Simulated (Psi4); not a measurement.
# CHO2 (SMILES [O]C=O), step by step, part 2 of 2

Psi4 1.11.

## 4. The singlet cation: a geometry optimisation at SVWN-RPA/3-21G (density fitting) (run 3)

Contents of cho2.dat:

```
memory 1600 mb

molecule {
  1 1
  O     -1.119929     0.050619     0.375826
  C      0.073525    -0.084732     0.028194
  O      1.070548    -0.820739     0.194473
  H      0.351960     0.767750    -0.701200
  units angstrom
  symmetry c1
}

set reference rks

result = opt("svwn/3-21G")
```

On the command line:

```bash
psi4 cho2.dat cho2.out -n 1
```

cho2.out:

```text
Psi4 1.11 release

gradient() will perform analytic gradient computation.

   => Loading Basis Set <=

    Name: 3-21G
    Role: ORBITAL
    Keyword: BASIS

         ---------------------------------------------------------
                                   SCF
                              RKS Reference
                        1 Threads,   1525 MiB Core
         ---------------------------------------------------------

  ==> Geometry <==

    Molecular point group: c1
    Full point group: C1

    Geometry (in Angstrom), charge = 1, multiplicity = 1:

       Center              X                  Y                   Z               Mass
    ------------   -----------------  -----------------  -----------------  -----------------
         O           -1.129866611788     0.329767550779     0.181293083968    15.994914619570
         C            0.063587388212     0.194416550779    -0.166338916032    12.000000000000
         O            1.060610388212    -0.541590449221    -0.000059916032    15.994914619570
         H            0.342022388212     1.046898550779    -0.895732916032     1.007825032230

  Running in c1 symmetry.

  Rotational constants: A =      4.78220  B =      0.37706  C =      0.34950 [cm^-1]
  Rotational constants: A = 143366.78315  B =  11303.86079  C =  10477.73590 [MHz]
  Nuclear repulsion =   62.018957348391162

  Charge       = 1
  Multiplicity = 1
  Electrons    = 22
  Nalpha       = 11
  Nbeta        = 11

  ==> Algorithm <==

  SCF Algorithm Type is DF.
  DIIS enabled.
  MOM disabled.
  Fractional occupation disabled.
  Guess Type is SAD.
  Energy threshold   = 1.00e-08
  Density threshold  = 1.00e-08
  Integral threshold = 1.00e-12

  ==> Primary Basis <==

  Basis Set: 3-21G
    Blend: 3-21G
    Number of shells: 17
    Number of basis functions: 29
    Number of Cartesian functions: 29
    Spherical Harmonics?: false
    Max angular momentum: 1

  ==> DFT Potential <==

   => LibXC <=

    Version 7.1.2

   => Composite Functional: SVWN <=

    Slater exchange
    Vosko, Wilk & Nusair (VWN5_RPA)

    Deriv               =              1
    GGA                 =          FALSE
    Meta                =          FALSE

    Exchange Hybrid     =          FALSE
    MP2 Hybrid          =          FALSE

   => Exchange Functionals <=

    1.0000         XC_LDA_X

   => Correlation Functionals <=

    1.0000   XC_LDA_C_VWN_RPA

   => LibXC Density Thresholds  <==

    XC_LDA_C_VWN_RPA:  1.00E-15
    XC_LDA_X:  1.00E-15

   => Molecular Quadrature <=

    Radial Scheme          =       TREUTLER
    Pruning Scheme         =           NONE
    Nuclear Scheme         =       TREUTLER

    Blocking Scheme        =         OCTREE
    BS radius alpha        =              1
    Pruning alpha          =              1
    Radial Points          =             75
    Spherical Points       =            302
    Total Points           =          85359
    Total Blocks           =            697
    Max Points             =            256
    Max Functions          =             28
    Weights Tolerance      =       1.00E-15

   => Loading Basis Set <=

    Name: (3-21G AUX)
    Role: JKFIT
    Keyword: DF_BASIS_SCF

  ==> Integral Setup <==

  DFHelper Memory: AOs need 0.003 GiB; user supplied 1.102 GiB.
  SCF_SUBTYPE=INCORE selected. In-core MEM_DF algorithm will be used.
  Using in-core AOs.

  ==> MemDFJK: Density-Fitted J/K Matrices <==

    J tasked:                   Yes
    K tasked:                    No
    wK tasked:                   No
    Memory [MiB]:              1128
    Algorithm:                 Core
    Schwarz Cutoff:           1E-12
    Mask sparsity (%):       0.2378
    Fitting Condition:        1E-10

   => Auxiliary Basis Set <=

  Basis Set: (3-21G AUX)
    Blend: DEF2-UNIVERSAL-JKFIT
    Number of shells: 81
    Number of basis functions: 295
    Number of Cartesian functions: 295
    Spherical Harmonics?: false
    Max angular momentum: 4

  Cached 100.0% of DFT collocation blocks in 0.015 [GiB].

  Minimum eigenvalue in the overlap matrix is 3.9871902436E-02.
  Reciprocal condition number of the overlap matrix is 1.1888361886E-02.
    Using symmetric orthogonalization.

  ==> Pre-Iterations <==

  SCF Guess: Superposition of Atomic Densities via on-the-fly atomic UHF (no occupation information).

   -------------------------
    Irrep   Nso     Nmo
   -------------------------
     A         29      29
   -------------------------
    Total      29      29
   -------------------------

  ==> Iterations <==

                           Total Energy        Delta E     RMS |[F,P]|

   @DF-RKS iter SAD:  -186.79136961565015   -1.86791e+02   0.00000e+00
   @DF-RKS iter   1:  -186.59066836943302    2.00701e-01   7.94580e-03 ADIIS/DIIS
   @DF-RKS iter   2:  -186.50428263594722    8.63857e-02   1.78354e-02 ADIIS/DIIS
   @DF-RKS iter   3:  -186.61343534807190   -1.09153e-01   3.31852e-03 ADIIS/DIIS
   @DF-RKS iter   4:  -186.46585101752069    1.47584e-01   1.97786e-02 ADIIS/DIIS
   @DF-RKS iter   5:  -186.61671276493678   -1.50862e-01   1.66594e-03 ADIIS/DIIS
   @DF-RKS iter   6:  -186.61776066442908   -1.04790e-03   1.98455e-04 ADIIS/DIIS
   @DF-RKS iter   7:  -186.61777258325594   -1.19188e-05   8.35185e-05 DIIS
   @DF-RKS iter   8:  -186.61777507585708   -2.49260e-06   1.29224e-05 DIIS
   @DF-RKS iter   9:  -186.61777514518727   -6.93302e-08   8.69655e-07 DIIS
   @DF-RKS iter  10:  -186.61777514556940   -3.82130e-10   2.23303e-08 DIIS
   @DF-RKS iter  11:  -186.61777514556579    3.60956e-12   1.02932e-07 DIIS
   @DF-RKS iter  12:  -186.61777514557056   -4.77485e-12   3.95165e-09 DIIS
  Energy and wave function converged.

  ==> Post-Iterations <==

[... 35 lines left out ...]
    DFT Exchange-Correlation Energy =     -21.3093747790972223
[... 19 lines left out ...]
 Dipole Z            :          0.1328317           -0.8388514           -0.7060198
[... 205 lines left out ...]
    Weights Tolerance      =       1.00E-15
[... 56 lines left out ...]
   @DF-RKS iter   4:  -186.63137463917425    2.27891e-05   5.08562e-04 ADIIS/DIIS
[... 5 lines left out ...]
  Energy and wave function converged.
[... 19 lines left out ...]
    DFT Exchange-Correlation Energy =     -21.3171438032452301
[... 19 lines left out ...]
 Dipole Z            :          0.1349636           -0.8015471           -0.6665835
[... 163 lines left out ...]
    Weights Tolerance      =       1.00E-15
[... 25 lines left out ...]
   @DF-RKS iter   4:  -186.63815920832874   -8.28243e-05   2.75112e-04 ADIIS/DIIS
[... 5 lines left out ...]
  Energy and wave function converged.
[... 19 lines left out ...]
    DFT Exchange-Correlation Energy =     -21.3562123501370422
[... 19 lines left out ...]
 Dipole Z            :          0.1221767           -0.7692550           -0.6470783
[... 163 lines left out ...]
    Weights Tolerance      =       1.00E-15
[... 25 lines left out ...]
   @DF-RKS iter   4:  -186.63891233926580   -3.60712e-06   1.48975e-04 ADIIS/DIIS
[... 5 lines left out ...]
  Energy and wave function converged.
[... 19 lines left out ...]
    DFT Exchange-Correlation Energy =     -21.3524772425876073
[... 19 lines left out ...]
 Dipole Z            :          0.1229533           -0.7623737           -0.6394204
[... 163 lines left out ...]
    Weights Tolerance      =       1.00E-15
[... 25 lines left out ...]
   @DF-RKS iter   4:  -186.63906825340774    6.76093e-06   1.89091e-04 ADIIS/DIIS
[... 5 lines left out ...]
  Energy and wave function converged.
[... 19 lines left out ...]
    DFT Exchange-Correlation Energy =     -21.3480136453017408
[... 19 lines left out ...]
 Dipole Z            :          0.1237938           -0.7597290           -0.6359352
[... 163 lines left out ...]
    Weights Tolerance      =       1.00E-15
[... 25 lines left out ...]
   @DF-RKS iter   4:  -186.63909134117441   -7.88637e-07   4.90334e-05 DIIS
[... 11 lines left out ...]
    Final Occupation by Irrep:
[... 13 lines left out ...]
    Empirical Dispersion Energy =           0.0000000000000000
[... 60 lines left out ...]
    Weights Tolerance      =       1.00E-15
[... 141 lines left out ...]
                           Total Energy        Delta E     RMS |[F,P]|
[... 6 lines left out ...]
   @DF-RKS iter   5:  -186.63909354992850   -1.06459e-08   3.20992e-07 DIIS
[... 16 lines left out ...]
  @DF-RKS Final Energy:  -186.63909354997298
[... 8 lines left out ...]
    VV10 Nonlocal Energy =                  0.0000000000000000
[... 105 lines left out ...]
	                                 ==> Convergence Check <==
[... 97 lines left out ...]
   @DF-RKS iter   0:  -186.63863269787848   -1.86639e+02   7.67485e-05
[... 5 lines left out ...]
   @DF-RKS iter   6:  -186.63909546656873   -2.89049e-11   2.03087e-07 DIIS
[... 19 lines left out ...]
    Nuclear Repulsion Energy =             62.9087205355080670
[... 5 lines left out ...]
    Total Energy =                       -186.6390954665837967
[... 106 lines left out ...]
	Measures of convergence in internal coordinates in au.
[... 96 lines left out ...]
   @DF-RKS iter   1:  -186.63217214343928   -8.35796e-02   1.26765e-02 ADIIS/DIIS
[... 5 lines left out ...]
   @DF-RKS iter   7:  -186.68724443154815   -4.13147e-06   1.17150e-05 DIIS
[... 11 lines left out ...]
    Final Occupation by Irrep:
[... 13 lines left out ...]
    Empirical Dispersion Energy =           0.0000000000000000
[... 60 lines left out ...]
    Weights Tolerance      =       1.00E-15
[... 1 line left out ...]
  -Total Gradient:
     Atom            X                  Y                   Z
    ------   -----------------  -----------------  -----------------
       1       -0.043914872505    -0.009953593500     0.023743069339
       2        0.002005695805     0.070123637928    -0.052169181372
       3       -0.007221316432     0.001678040455     0.001473204321
       4        0.049121156119    -0.061859786475     0.026964980209

	total time  =          0 seconds =       0.00 minutes

    			-----------------------------------------

    			 OPTKING 3.0: for geometry optimizations

    			        with contributions from

    			-----------------------------------------

	                            ===> Fragment 1 <==

	 Z (Atomic Numbers)          Masses                          Geom
	       8.000000            15.994915         -1.99453345  1.11686741 -0.07205030
	       6.000000            12.000000          0.12482805 -0.01791053 -0.03360322
	       8.000000            15.994915          1.92763321 -1.22955132  0.17972300
	       1.000000             1.007825         -0.42455094  2.00163295 -1.30873612

	 - Coordinate -           - BOHR/RAD -       - ANG/DEG -
	 R(1,2)           =         2.404349           1.272326
	 R(2,3)           =         2.182587           1.154976
	 R(2,4)           =         2.450783           1.296898
[... 5 lines of this table left out ...]
	 O(4,2,1,3)       =        -0.000053          -0.003021

gradient() will perform analytic gradient computation.

  ==> Iterations <==

                           Total Energy        Delta E     RMS |[F,P]|

   @DF-RKS iter   0:  -186.68724448173558   -1.86687e+02   1.12047e-10
   @DF-RKS iter   1:  -186.68724448173572   -1.42109e-13   4.20062e-10 DIIS
  Energy and wave function converged.

  ==> Post-Iterations <==

   Electrons on quadrature grid:
      Ntotal   =   22.0000019078 ; deviation = 1.908e-06

    Orbital Energies [Eh]
    ---------------------

    Doubly Occupied:

       1A    -19.029333     2A    -18.983697     3A    -10.290024
       4A     -1.481268     5A     -1.434908     6A     -0.912957
       7A     -0.862206     8A     -0.822496     9A     -0.794772
      10A     -0.727818    11A     -0.685853

    Virtual:

      12A     -0.481848    13A     -0.396925    14A     -0.337389
      15A     -0.264440    16A      0.131685    17A      0.253975
      18A      0.283391    19A      0.357573    20A      0.428557
      21A      0.716416    22A      0.921009    23A      1.040036
      24A      1.069624    25A      1.121392    26A      1.141854
      27A      1.152220    28A      2.442177    29A      3.110984

    Final Occupation by Irrep:
              A
    DOCC [    11 ]
    NA   [    11 ]
    NB   [    11 ]

  @DF-RKS Final Energy:  -186.68724448173572

   => Energetics <=

    Nuclear Repulsion Energy =             63.9220997329329705
    One-Electron Energy =                -374.4442513670232415
    Two-Electron Energy =                 145.2318601119040693
    DFT Exchange-Correlation Energy =     -21.3969529595495231
    Empirical Dispersion Energy =           0.0000000000000000
    VV10 Nonlocal Energy =                  0.0000000000000000
    Total Energy =                       -186.6872444817357177

Computation Completed

Properties will be evaluated at   0.000000,   0.000000,   0.000000 [a0]

Properties computed using the SCF density matrix

 Multipole Moments:

 ------------------------------------------------------------------------------------
     Multipole            Electronic (a.u.)      Nuclear  (a.u.)        Total (a.u.)
 ------------------------------------------------------------------------------------

 L = 1.  Multiply by 2.5417464519 to convert [e a0] to [Debye]
 Dipole X            :          0.1707708           -0.2107845           -0.0400137
 Dipole Y            :         -0.2372850            0.9926985            0.7554136
 Dipole Z            :          0.1100462           -0.6489738           -0.5389276
 Magnitude           :                                                    0.9288131

 ------------------------------------------------------------------------------------

	total time  =          0 seconds =       0.00 minutes

         ------------------------------------------------------------
                                   SCF GRAD
         ------------------------------------------------------------

   => Molecular Quadrature <=

    Radial Scheme          =       TREUTLER
    Pruning Scheme         =           NONE
    Nuclear Scheme         =       TREUTLER

    Blocking Scheme        =         OCTREE
    BS radius alpha        =              1
    Pruning alpha          =              1
    Radial Points          =             75
    Spherical Points       =            302
    Total Points           =          85373
    Total Blocks           =            696
    Max Points             =            256
    Max Functions          =             28
    Weights Tolerance      =       1.00E-15

  -Total Gradient:
     Atom            X                  Y                   Z
    ------   -----------------  -----------------  -----------------
       1       -0.043914140565    -0.009953813931     0.023742950445
       2        0.002006171892     0.070123288006    -0.052169092025
       3       -0.007222304213     0.001678659292     0.001473115821
       4        0.049120935873    -0.061859834958     0.026965098256

	total time  =          0 seconds =       0.00 minutes

    			-----------------------------------------

    			 OPTKING 3.0: for geometry optimizations

    			        with contributions from

    			-----------------------------------------

	                            ===> Fragment 1 <==

	 Z (Atomic Numbers)          Masses                          Geom
	       8.000000            15.994915         -1.99453345  1.11686741 -0.07205030
	       6.000000            12.000000          0.12482805 -0.01791053 -0.03360322
	       8.000000            15.994915          1.92763321 -1.22955132  0.17972300
	       1.000000             1.007825         -0.42455094  2.00163295 -1.30873612

	 - Coordinate -           - BOHR/RAD -       - ANG/DEG -
	 R(1,2)           =         2.404349           1.272326
	 R(2,3)           =         2.182587           1.154976
	 R(2,4)           =         2.450783           1.296898
[... 8 lines of this table left out ...]
	 B(2,1,4)         =         1.122901          64.337514

ValueError: operands could not be broadcast together with shapes (9,) (12,)

Printing out the relevant lines from the Psithon --> Python processed input file:
      units angstrom
      symmetry c1
    """)
    core.IO.set_default_namespace("")
    core.set_global_option("REFERENCE", "rks")
--> result = opt("svwn/3-21G")

!-------------------------------------------------------------------!
!                                                                   !
!  operands could not be broadcast together with shapes (9,) (12,)  !
!                                                                   !
!-------------------------------------------------------------------!

    Psi4 run time: 0:00:09.03

[set-up sections that repeat, and orbital energies of the middle runs, are left out above]
```

Wall time 10 s (1 thread of Intel Xeon Platinum 8375C at 2.90GHz (Ice Lake), shared host); peak memory 0.25 GiB.

The program broke off before the end.

## 5. What came out

This closing draws on all 2 parts.

| quantity | value |
| --- | --- |
| run 1, USVWN-RPA/3-21G: total energy at the end | -187.07842 Eh |
| run 1, USVWN-RPA/3-21G: dipole moment | 1.58 D |
| run 1, USVWN-RPA/3-21G: HOMO energy (highest over α and β) | -7.79 eV |
| run 1, USVWN-RPA/3-21G: LUMO energy (lowest over α and β) | -6.77 eV |
| run 1, USVWN-RPA/3-21G: ⟨S²⟩ | 0.752 |
| singlet cation, run 2: total energy | -186.61778 Eh |
| singlet cation, run 2: HOMO energy | -17.90 eV |
| singlet cation, run 2: LUMO energy | -17.29 eV |
| singlet cation, run 2: HOMO–LUMO gap | 0.60 eV |
| singlet cation, run 3 | no result (stopped) |

What this shows: The optimisation (run 1, USVWN-RPA/3-21G) took 9 steps and changed the energy by -0.832 eV. 1 of the 3 runs did not end normally.
